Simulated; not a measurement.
Job for the program: R-BHLYP/def2-TZVPPD on SiH4 (SMILES [SiH4]). Files ending in .json are basis or fitting sets from the Basis Set Exchange.

Input:
```yaml
crystal:
  periodic: [false, false, false]
  atoms:
    - {symbol: Si, position_ang: [-0.12315732, -0.18564680, -0.10546491]}
    - {symbol: H, position_ang: [-1.16259986, 0.76680909, 0.34192555]}
    - {symbol: H, position_ang: [-0.18361018, -0.31357874, -1.58152181]}
    - {symbol: H, position_ang: [-0.35964253, -1.51124081, 0.50651735]}
    - {symbol: H, position_ang: [1.21492303, 0.31392981, 0.27995126]}
basis:
  gaussian:
    orbitals: def2-TZVPPD.json
hamiltonian:
  xc: {name: BHLYP}
scf: {lower_state_search: off}
```

Output:

```
WARN dft: RAYON_NUM_THREADS=1 ignored (pool sized by the plan → 1); use --threads N
Functional definition: BHLYP
these checks for a lower state are left out or cut short: stability, starts, cluster_reference, orbital_swaps, neighbouring_geometries, increment
integrals: 0.02 GiB planned
581 factors; their error is unknown
mean field: 0.30 GiB planned
mean field evaluation 1: about -7942.4188 eV, gradient 6.9e0 eV
mean field evaluation 2: about -7942.5867 eV, gradient 2.4e0 eV
mean field evaluation 4: about -7942.6020 eV, gradient 8.4e-2 eV
mean field evaluation 8: about -7942.6467 eV, gradient 2.3e-4 eV
mean field -7942.64672870 eV, -291.8868835606 hartree, gradient 2.8e-6 eV, S^2 0.000000; 0 other end points of the search recorded, 0 dependent functions left out
reference -7942.64687481 eV, -291.8868889300 hartree; 9, 9 occupied and 107, 107 virtual orbitals, 581 factors
Total energy: -7942.64687481 eV, -291.8868889300 hartree
Checks for a lower state left out: stability, starts, cluster_reference, orbital_swaps, neighbouring_geometries, increment
```

The run converged.

Cost: roughly 1.1 core-seconds.
